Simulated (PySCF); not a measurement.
**PF3 (phosphorus trifluoride): CCSD(T)/STO-3G**

What is the vertical singlet–triplet gap of PF3 (phosphorus trifluoride) at CCSD(T)/STO-3G? 

Program for the calculation: PySCF 2.14.0.

13 further runs of the same task are left out: 4 that didn't finish, 9 set aside as unsound or not needed.

## Step 1: The molecule

PF3 has 4 atoms, charge 0, and is taken as a singlet. SMILES: `FP(F)F`. Geometry: relaxed at PBE0-D4/def2-TZVP.

Bond lengths: F1–P2 1.572 Å, P2–F3 1.572 Å, P2–F4 1.572 Å. Angles: F1–P2–F3 97.6°, F1–P2–F4 97.6°, F3–P2–F4 97.6°.

## Step 2: The energy at CCSD(T)/STO-3G

File job.py:

```python
# FP(F)F
from pyscf import gto, cc

mol = gto.M(
    atom='F 0.834400 -0.663200 0.874500; P -0.297500 0.314600 0.392300; F -1.061900 -0.696500 -0.536900; F 0.525000 1.045200 -0.730000',
    basis='sto-3g',
    max_memory=1860,
    verbose=4,
)

mf = mol.RHF()
mf.conv_tol = 1e-10
mf.kernel()
if not mf.converged:
    mf = mf.newton().run(mf.mo_coeff, mf.mo_occ)

mycc = cc.CCSD(mf, frozen=8)
mycc.kernel()
e_t = mycc.ccsd_t()
e_tot = mycc.e_tot + e_t
print(f'total energy: {e_tot:.8f} hartree')
```

Run with:

```sh
$ OMP_NUM_THREADS=1 python job.py
```

Standard output:

```text
PySCF version 2.14.0

[INPUT] num. atoms = 4
[INPUT] num. electrons = 42
[INPUT] charge = 0
[INPUT] spin (= nelec alpha-beta = 2S) = 0
[INPUT] symmetry False subgroup None
[INPUT] Mole.unit = angstrom
[INPUT] Symbol           X                Y                Z      unit          X                Y                Z       unit  Magmom
[INPUT]  1 F      0.834400000000  -0.663200000000   0.874500000000 AA    1.576787478337  -1.253266365812   1.652565495932 Bohr   0.0
[INPUT]  2 P     -0.297500000000   0.314600000000   0.392300000000 AA   -0.562193522058   0.594507838788   0.741339558667 Bohr   0.0
[INPUT]  3 F     -1.061900000000  -0.696500000000  -0.536900000000 AA   -2.006700171676  -1.316194245760  -1.014593956279 Bohr   0.0
[INPUT]  4 F      0.525000000000   1.045200000000  -0.730000000000 AA    0.992106215397   1.975141745395  -1.379500070932 Bohr   0.0

nuclear repulsion = 190.762092590798
number of shells = 14
number of NR pGTOs = 72
number of NR cGTOs = 24
basis = sto-3g
ecp = {}

******** <class 'pyscf.scf.hf.RHF'> ********
method = RHF
initial guess = minao
damping factor = 0
level_shift factor = 0
DIIS = <class 'pyscf.scf.diis.CDIIS'>
diis_start_cycle = 1
diis_space = 8
diis_damp = 0
SCF conv_tol = 1e-10
SCF conv_tol_grad = None
SCF max_cycles = 50
direct_scf = True
direct_scf_tol = 1e-13
Set gradient conv threshold to 1e-05
Initial guess from minao.
init E= -631.188475961265
  HOMO = -0.327684985507224  LUMO = 0.213311841552378  gap/eV = 14.72127
cycle= 1 E= -630.898933227664  delta_E= 0.29  |g|= 0.487  |ddm|= 2.68
  HOMO = -0.309634063852339  LUMO = 0.381148458369123  gap/eV = 18.79715
cycle= 2 E= -631.014726770064  delta_E= -0.116  |g|= 0.0987  |ddm|= 0.995
  HOMO = -0.307512093317005  LUMO = 0.428403950529152  gap/eV = 20.02530
cycle= 3 E= -631.019667316191  delta_E= -0.00494  |g|= 0.0332  |ddm|= 0.172
  HOMO = -0.306916147046114  LUMO = 0.435604127594772  gap/eV = 20.20501
cycle= 4 E= -631.020704185014  delta_E= -0.00104  |g|= 0.00341  |ddm|= 0.127
  HOMO = -0.30629977430232  LUMO = 0.435382393083563  gap/eV = 20.18220
cycle= 5 E= -631.020713810079  delta_E= -9.63e-06  |g|= 0.000422  |ddm|= 0.0113
  HOMO = -0.306387887106426  LUMO = 0.435445068602285  gap/eV = 20.18630
cycle= 6 E= -631.020713931117  delta_E= -1.21e-07  |g|= 6.14e-05  |ddm|= 0.00112
  HOMO = -0.30635849045247  LUMO = 0.435433505638791  gap/eV = 20.18519
cycle= 7 E= -631.020713933962  delta_E= -2.85e-09  |g|= 8.31e-06  |ddm|= 0.000205
  HOMO = -0.306360670372978  LUMO = 0.43543692530233  gap/eV = 20.18534
cycle= 8 E= -631.020713934011  delta_E= -4.84e-11  |g|= 1.85e-06  |ddm|= 2.22e-05
  HOMO = -0.306360400002409  LUMO = 0.435436880554327  gap/eV = 20.18533
Extra cycle  E= -631.020713934013  delta_E= -2.5e-12  |g|= 8.65e-07  |ddm|= 3.85e-06
converged SCF energy = -631.020713934013

******** <class 'pyscf.cc.ccsd.CCSD'> ********
CC2 = 0
CCSD nocc = 13, nmo = 16
frozen orbitals 8
max_cycle = 50
direct = 0
conv_tol = 1e-07
conv_tol_normt = 1e-05
diis_space = 6
diis_start_cycle = 0
diis_start_energy_diff = 1e+09
Init t2, MP2 energy = -631.096688699771  E_corr(MP2) -0.07597476575776
Init E_corr(CCSD) = -0.0759747657581314
cycle = 1  E_corr(CCSD) = -0.0857315773094854  dE = -0.00975681155  norm(t1,t2) = 0.0519333
cycle = 2  E_corr(CCSD) = -0.0920673341911009  dE = -0.00633575688  norm(t1,t2) = 0.0174038
cycle = 3  E_corr(CCSD) = -0.0932290460383196  dE = -0.00116171185  norm(t1,t2) = 0.00811329
cycle = 4  E_corr(CCSD) = -0.094396110713316  dE = -0.00116706467  norm(t1,t2) = 0.00315583
cycle = 5  E_corr(CCSD) = -0.0943341781927176  dE = 6.19325206e-05  norm(t1,t2) = 0.000712113
cycle = 6  E_corr(CCSD) = -0.094336098793293  dE = -1.92060058e-06  norm(t1,t2) = 0.000135752
cycle = 7  E_corr(CCSD) = -0.0943367493143556  dE = -6.50521063e-07  norm(t1,t2) = 4.76133e-05
cycle = 8  E_corr(CCSD) = -0.0943358749838562  dE = 8.74330499e-07  norm(t1,t2) = 1.052e-05
cycle = 9  E_corr(CCSD) = -0.0943356742850082  dE = 2.00698848e-07  norm(t1,t2) = 4.43081e-06
cycle = 10  E_corr(CCSD) = -0.0943357450114295  dE = -7.07264213e-08  norm(t1,t2) = 1.12885e-06
CCSD converged
E(CCSD) = -631.1150496790249  E_corr = -0.09433574501142945
CCSD(T) correction = -0.00491719265444282
total energy: -631.11996687 hartree
```

Wall time 0.92 s (1 thread of Arm Neoverse V1, shared host); peak memory 0.12 GiB.

## Step 3: The triplet at the same level

File job.py:

```python
from pyscf import gto, scf, cc

mol = gto.M(
    atom='''
F    0.834400  -0.663200   0.874500
P   -0.297500   0.314600   0.392300
F   -1.061900  -0.696500  -0.536900
F    0.525000   1.045200  -0.730000
''',
    verbose=3,
    charge=0,
    max_memory=1860,
    spin=2,
    basis='sto-3g',
)

calc0 = scf.UHF(mol)
calc0.conv_tol = 1e-10
calc0.kernel()
if not calc0.converged:
    calc0 = calc0.newton().run(calc0.mo_coeff, calc0.mo_occ)

mycc = cc.CCSD(calc0, frozen=8)
mycc.kernel()
e_t = mycc.ccsd_t()
etot = mycc.e_tot + e_t
print('E = %.10f Eh' % etot)
```

Run with:

```sh
$ OMP_NUM_THREADS=1 python job.py
```

Standard output:

```text
WARN: HOMO 0.213311841552378 >= LUMO -0.327684985507224

converged SCF energy = -630.706212694053  <S^2> = 2.0126327  2S+1 = 3.00841
E(UCCSD) = -630.7989688538297  E_corr = -0.09275615977714843
UCCSD(T) correction = -0.00659542917312159
E = -630.8055642830 Eh
```

Wall time 1.2 s (1 thread of Arm Neoverse V1, shared host); peak memory 0.11 GiB.

## Step 4: Summary of results

Level: CCSD(T)/STO-3G, 8 core orbitals frozen.

| quantity | value |
| --- | --- |
| singlet: total energy | -631.11997 Eh |
| singlet: dipole moment (Hartree–Fock density) | 1.26 D |
| singlet: HOMO energy (Hartree–Fock orbitals) | -8.34 eV |
| singlet: LUMO energy (Hartree–Fock orbitals) | 11.85 eV |
| singlet: HOMO–LUMO gap (Hartree–Fock orbitals) | 20.19 eV |
| singlet: correlation energy (8 core orbitals frozen) | -99.3 mEh |
| singlet: (T) correction | -4.92 mEh |
| singlet: T1 diagnostic | 0.011 |
| triplet: total energy | -630.80556 Eh |
| triplet: dipole moment (Hartree–Fock density) | 1.65 D |
| triplet: HOMO energy (Hartree–Fock orbitals) (highest over α and β) | 0.09 eV |
| triplet: LUMO energy (Hartree–Fock orbitals) (lowest over α and β) | 3.47 eV |
| triplet: correlation energy (8 core orbitals frozen) | -99.4 mEh |
| triplet: (T) correction | -6.60 mEh |
| triplet: ⟨S²⟩ of the reference determinant | 2.013 |
| triplet: T1 diagnostic | 0.025 |
| vertical energy of the triplet above the singlet | 8.555 eV |

In words: At this shape the triplet lies 8.56 eV (197 kcal/mol) above the singlet. In a minimal basis such a difference can be off by several eV, whatever the method. The triples (singlet) make up 5.0 % of the correlation energy. The triples (triplet) make up 6.6 % of the correlation energy.
